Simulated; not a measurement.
Input file:

```yaml
crystal:
  periodic: [false, false, false]
  atoms:
    - {symbol: Ge, position_ang: [-0.015433, -0.009008, 1.820240]}
    - {symbol: B, position_ang: [-0.016266, -0.025151, -0.285213]}
    - {symbol: O, position_ang: [0.031698, 0.034159, -1.535027]}
basis:
  gaussian: {orbitals: STO-3G}
magnetization: {spin_polarized: false, initial_magnetization: 1}
hamiltonian: {xc: {name: PBE0}}
correlation: {method: ccsdtq, electrons: outside_noble_gas}
```

```sh
$ dft run in.yaml --threads 1 --pin off --events-out ev --progress --plain --max-ram 2393MiB
```

The program prints:

```
379 factors; integrals over basis functions are off by at most 5.0e-8 eV
mean field evaluation 1: about -58491.6724 eV, gradient 1.2e2 eV
mean field evaluation 2: about -58491.6666 eV, gradient 1.2e2 eV
mean field evaluation 4: about -58520.2910 eV, gradient 6.2e1 eV
mean field evaluation 8: about -58542.0786 eV, gradient 2.3e-1 eV
mean field evaluation 16: about -58542.0714 eV, gradient 1.5e-3 eV
mean field evaluation 32: about -58542.0714 eV, gradient 2.6e-8 eV
mean field evaluation 64: about -58542.0714 eV, gradient 1.5e-2 eV
mean field evaluation 96: about -58526.9449 eV, gradient 6.3e1 eV
mean field evaluation 128: about -58531.9032 eV, gradient 1.4e1 eV
mean field evaluation 160: about -58542.0241 eV, gradient 7.4e-1 eV
...
mean field -58542.07144740 eV, -2151.3814444508 hartree, gradient 2.2e-10 eV, S^2 0.750000; 9 other end points of the search recorded, 0 dependent functions left out
...
16 core orbitals not correlated, not the lowest: weight in the atoms' cores, before any rotation towards them, 0.940 or more for the frozen orbitals, at most 0.040 for the correlated occupied ones
reference -58501.76816934 eV, -2149.9003263006 hartree; 7, 6 occupied and 5, 6 virtual orbitals, 379 factors
second order -4.30931402 eV of doubles, -0.23885931 eV of singles
...
cycle  17  -4.78124078 eV  change   -3.5e-6 eV  update   7.4e-6
cycle  18  -4.78123678 eV  change    4.0e-6 eV  update   5.4e-6
cycle  19  -4.78123441 eV  change    2.4e-6 eV  update   6.5e-6
cycle  20  -4.78123422 eV  change    2.0e-7 eV  update   3.7e-6
cycle  21  -4.78123388 eV  change    3.4e-7 eV  update   3.5e-6
cycle  22  -4.78123398 eV  change   -1.0e-7 eV  update   3.8e-6
cycle  23  -4.78123460 eV  change   -6.2e-7 eV  update   2.2e-6
cycle  24  -4.78123521 eV  change   -6.0e-7 eV  update   2.0e-6
cycle  25  -4.78123550 eV  change   -2.9e-7 eV  update   2.6e-6
cycle  26  -4.78123513 eV  change    3.7e-7 eV  update   5.1e-7
Total energy: -58506.54940447 eV, -2150.0760334507 hartree
```

Ran on 1 thread of Intel Xeon, shared host: 1.9 min wall, 0.54 GiB peak host memory.
